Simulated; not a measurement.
bcc Li: surface energy of the (111) face by level of theory

No measured value is used here.

| level (code) | value (J/m²) |
|---|---|
| LDA | 0.59 |
| PBE | 0.54 |
| PBEsol | [?] |

Problem. What belongs in the gaps?

Solution. 
- PBEsol, value (J/m²): 0.56

Computed faces are unreconstructed. Each level is taken at its own relaxed cell. The program's density-functional and Hartree–Fock values are scalar-relativistic unless marked +SOC, with PAW data made under PBE.
